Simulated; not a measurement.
# Relaxing HfZn3

Level of theory: DFT PBE, scalar-relativistic, plane waves, PAW. Cutoff 420 eV, Γ-centred k mesh, Gaussian smearing, no spin polarisation in the final step.

The start puts HfZn3 on the AlF3 structure type (R-3c, No. 167), with Hf in place of Al, Zn in place of F, at a guessed volume.

```
CELL_PARAMETERS angstrom
2.81988 1.62806 4.74554
-2.81988 1.62806 4.74554
0.00000 -3.25612 4.74554
ATOMIC_POSITIONS crystal
Hf 0.50000 0.50000 0.50000
Hf 0.00000 0.00000 0.00000
Zn 0.17750 0.32250 0.75000
Zn 0.75000 0.17750 0.32250
Zn 0.32250 0.75000 0.17750
Zn 0.82250 0.67750 0.25000
Zn 0.25000 0.82250 0.67750
Zn 0.67750 0.25000 0.82250
```

Cell and atoms relax at zero pressure; the relaxation can't lower the symmetry of the start. After a coarse first stage the cell is made exact in the group found at 0.06 Å.

Formation energies are uncorrected and refer to the elements' standard structures at the same level.

Describe the relaxed structure.

It keeps R-3c (No. 167), but not the shape of the type it started on. Conventional cell: a = 6.724 Å, c = 10.476 Å. Around Hf lie 6 Zn at 2.84 Å and 6 Zn at 3.01 Å; around Zn lie 4 Zn at 2.57–2.64 Å, 2 Hf at 2.84 Å, 2 Hf at 3.01 Å and 4 Zn at 3.22 Å.

Space group R-3c:H (No. 167). a = 6.724 Å, b = 6.724 Å, c = 10.476 Å, α = 90.00°, β = 90.00°, γ = 120.00°
| atom | site | symmetry | x | y | z |
| --- | --- | --- | --- | --- | --- |
| Hf | 6b | -3. | 0.3333 | 0.6667 | 0.1667 |
| Zn | 18e | .2 | 0.5543 | 0.6667 | 0.4167 |

What are its volume, energy, density and gap?

The volume per atom is 17.09 Å³, the density is 9.10 g/cm³ and the energy over the elements is 0.05 eV/atom. The gap on the 9×9×9 mesh is 0 eV (a metal).

The final run used a 9×9×9 mesh on its 8-atom cell and 0.10 eV smearing. The k mesh leaves about 4 meV/atom of noise in metals. Spin–orbit coupling is left out. Symmetry constrained the relaxation, so the result can be a saddle point.

Run times: 5 timed runs behind this (inputs of 2 to 8 atoms) took 10 s to 7.1 min of wall time each (median 18 s), on one thread (processor not recorded). Of these: PBE single point, 18 s; PBE cell relaxation (2 runs), 4.5 to 7.1 min each. Launch command of the longest: `dft run input.yaml --threads 1 --pin off --max-ram 2560MiB --backend cpu --events-out ev --progress --plain --runs-dir out`. The times give a sense of scale, and aren't a controlled comparison. The program was a development build.
